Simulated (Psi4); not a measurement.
# CH3AlN− ([Al(CN)H3]-) at MN15/cc-pVTZ (sweep point 3)

What is the vertical ionisation energy of CH3AlN− ([Al(CN)H3]-) at MN15/cc-pVTZ (sweep point 3)? 

Program for the calculation: Psi4 1.11.

## (1) The molecule

CH3AlN− has 6 atoms, charge -1, and is taken as a singlet. As SMILES, `[H][Al-]([H])([H])[C]#N`. The shape comes from GFN2-xTB, which is rough for such elements, and wasn't checked as a minimum.

Bond lengths: Al1–C2 2.026 Å, C2–N3 1.159 Å, Al1–H4 1.614 Å, Al1–H5 1.616 Å, Al1–H6 1.614 Å. Angles: Al1–C2–N3 178.7°, C2–Al1–H4 107.8°, C2–Al1–H5 108.1°, C2–Al1–H6 107.8°, H4–Al1–H5 111.0°, H4–Al1–H6 111.0°, H5–Al1–H6 111.0°.

## (2) A single-point energy at MN15/cc-pVTZ (sweep point 3)

run.py

```python
import psi4

psi4.set_memory('1600 MB')
psi4.set_num_threads(1)
psi4.set_output_file('psi4.out', False)

molecule = psi4.geometry("""
-1 1
Al    -0.006940     0.007910    -0.620420
C      0.003570    -0.008410     1.405440
N      0.029370    -0.033690     2.563760
H      1.527250     0.022600    -1.121070
H     -0.786890     1.336660    -1.107190
H     -0.766370    -1.325080    -1.120530
units angstrom
symmetry c1
""")

psi4.set_options({
    'reference': 'rks',
    'puream': True,
    'scf_type': 'pk',
    'dft_radial_points': 99,
    'dft_spherical_points': 590,
})

e = psi4.energy('mn15/cc-pVTZ')
print('E =', round(e, 9))
```

Launch:

```
$ python run.py
```

psi4.out:

```text
[...]
  Running in c1 symmetry.
[...]
  Nuclear repulsion =   74.064801638187475
[...]
  Multiplicity = 1
[...]
  Nalpha       = 15
  Nbeta        = 15
[...]
    Number of basis functions: 136
[...]
   @RKS iter   1:  -336.80531365646908   -8.98142e-01   4.16406e-03 ADIIS/DIIS
[...]
   @RKS iter   8:  -336.96976327049663   -1.87725e-08   1.56704e-07 DIIS
[...]
    Orbital Energies [Eh]
    ---------------------
    Doubly Occupied:
       1A    -55.085456     2A    -13.914132     3A     -9.873348
       4A     -3.845806     5A     -2.533942     6A     -2.531849
       7A     -2.531839     8A     -0.751916     9A     -0.339976
      10A     -0.247687    11A     -0.205939    12A     -0.205914
      13A     -0.192072    14A     -0.137534    15A     -0.137427
[...]
  @RKS Final Energy:  -336.96976327049663
   => Energetics <=
    Nuclear Repulsion Energy =             74.0648016381874754
    One-Electron Energy =                -617.2269647198570510
    Two-Electron Energy =                 224.5192280037954049
    DFT Exchange-Correlation Energy =     -18.3268281926224148
    Empirical Dispersion Energy =           0.0000000000000000
    VV10 Nonlocal Energy =                  0.0000000000000000
    Total Energy =                       -336.9697632704966281
[...]
 Multipole Moments:
 ------------------------------------------------------------------------------------
     Multipole            Electronic (a.u.)      Nuclear  (a.u.)        Total (a.u.)
 ------------------------------------------------------------------------------------
 L = 1.  Multiply by 2.5417464519 to convert [e a0] to [Debye]
 Dipole X            :          0.0227164           -0.0261192           -0.0034028
 Dipole Y            :         -0.0353119            0.0357196            0.0004077
 Dipole Z            :          4.0740313           -3.6686402            0.4053911
 Magnitude           :                                                    0.4054056
[...]
```

Standard output:

```text
E = -336.96976327
```

Wall time 34 s (1 thread of AMD EPYC 9R14 (Zen 4), shared host); peak memory 1.2 GiB.

## (3) Doublet neutral CH3AlN at the same level

run.py

```python
import psi4

psi4.set_memory(1600000000)
psi4.set_num_threads(1)
psi4.core.set_output_file('ch3aln.out', False)

mol = psi4.geometry("""
0 2
Al    -0.006940     0.007910    -0.620420
C      0.003570    -0.008410     1.405440
N      0.029370    -0.033690     2.563760
H      1.527250     0.022600    -1.121070
H     -0.786890     1.336660    -1.107190
H     -0.766370    -1.325080    -1.120530
units angstrom
symmetry c1
""")

psi4.set_options({
    'basis': 'cc-pVTZ',
    'reference': 'uks',
    'puream': True,
    'scf_type': 'pk',
    'dft_radial_points': 99,
    'dft_spherical_points': 590,
    'maxiter': 150,
})

result = psi4.energy('mn15', molecule=mol)
print('E =', round(result, 9))
for k, v in sorted(psi4.core.scalar_variables().items()):
    print(f'{k:45s} {v:18.10f}')
```

Launch:

```
$ python run.py
```

ch3aln.out:

```text
[...]
  Running in c1 symmetry.
[...]
  Nuclear repulsion =   74.064801638187475
[...]
  Multiplicity = 2
[...]
  Nalpha       = 15
  Nbeta        = 14
[...]
    Number of basis functions: 136
[...]
   @UKS iter   1:  -336.61966941345753   -7.12498e-01   4.02654e-03 ADIIS/DIIS
[...]
   @UKS iter  15:  -336.76748128118277   -3.55522e-07   5.43027e-07 DIIS
[...]
   @S^2 Observed:                7.595852131E-01
[...]
    Orbital Energies [Eh]
    ---------------------
    Alpha Occupied:
       1A    -55.341385     2A    -14.114642     3A    -10.067209
       4A     -4.099679     5A     -2.789880     6A     -2.785871
       7A     -2.784242     8A     -0.947590     9A     -0.562668
      10A     -0.479735    11A     -0.426602    12A     -0.399627
      13A     -0.398003    14A     -0.388573    15A     -0.370287
    Alpha Virtual:
      16A      0.005974    17A      0.012795    18A      0.024041
      19A      0.079213    20A      0.081111    21A      0.091123
      22A      0.135928    23A      0.159242    24A      0.169814
      25A      0.177308    26A      0.212201    27A      0.227175
[...]
  @UKS Final Energy:  -336.76748128118277
   => Energetics <=
    Nuclear Repulsion Energy =             74.0648016381874754
    One-Electron Energy =                -610.6433423152944897
    Two-Electron Energy =                 217.9613767999068443
    DFT Exchange-Correlation Energy =     -18.1503174039826547
    Empirical Dispersion Energy =           0.0000000000000000
    VV10 Nonlocal Energy =                  0.0000000000000000
    Total Energy =                       -336.7674812811827678
[...]
 Multipole Moments:
 ------------------------------------------------------------------------------------
     Multipole            Electronic (a.u.)      Nuclear  (a.u.)        Total (a.u.)
 ------------------------------------------------------------------------------------
 L = 1.  Multiply by 2.5417464519 to convert [e a0] to [Debye]
 Dipole X            :         -0.2233907           -0.0261192           -0.2495098
 Dipole Y            :          0.3849864            0.0357196            0.4207060
 Dipole Z            :          2.1335878           -3.6686402           -1.5350524
 Magnitude           :                                                    1.6110973
[...]
```

On the terminal:

```text
E = -336.767481281
CURRENT ENERGY                                   -336.7674812812
CURRENT REFERENCE ENERGY                         -336.7674812812
DD SOLVATION ENERGY                                 0.0000000000
DFT FUNCTIONAL TOTAL ENERGY                      -336.7674812812
DFT TOTAL ENERGY                                 -336.7674812812
DFT VV10 ENERGY                                     0.0000000000
DFT XC ENERGY                                     -18.1503174040
GRID ELECTRONS ALPHA                               15.0000000190
GRID ELECTRONS BETA                                14.0000000249
GRID ELECTRONS TOTAL                               29.0000000439
NUCLEAR REPULSION ENERGY                           74.0648016382
ONE-ELECTRON ENERGY                              -610.6433423153
PCM POLARIZATION ENERGY                             0.0000000000
PE ENERGY                                           0.0000000000
SCF ITERATION ENERGY                             -336.7674812812
SCF ITERATIONS                                     15.0000000000
SCF TOTAL ENERGY                                 -336.7674812812
TWO-ELECTRON ENERGY                               217.9613767999
XC GRID RADIAL POINTS                              99.0000000000
XC GRID SPHERICAL POINTS                          590.0000000000
XC GRID TOTAL POINTS                           336396.0000000000
```

It took 98 s on 1 thread of AMD EPYC 9R14 (Zen 4), shared host; peak memory 1.2 GiB.

## (4) Outcome

Level: MN15/cc-pVTZ (sweep point 3).

| quantity | value |
| --- | --- |
| singlet CH3AlN−: total energy | -336.96976 Eh |
| singlet CH3AlN−: HOMO energy | -3.74 eV |
| singlet CH3AlN−: LUMO energy | 5.66 eV |
| singlet CH3AlN−: HOMO–LUMO gap (to an unbound level, set by the basis) | 9.40 eV |
| doublet neutral CH3AlN: total energy | -336.76748 Eh |
| doublet neutral CH3AlN: dipole moment | 4.09 D |
| doublet neutral CH3AlN: HOMO energy (highest over α and β) | -9.44 eV |
| doublet neutral CH3AlN: LUMO energy (lowest over α and β) | -7.22 eV |
| doublet neutral CH3AlN: ⟨S²⟩ | 0.760 |
| vertical detachment energy (to the doublet neutral) | 5.504 eV |

What this shows: The vertical ionisation energy comes to 5.50 eV (531 kJ/mol). −ε(HOMO) before ionisation, 3.74 eV, is 1.76 eV below this ionisation energy.
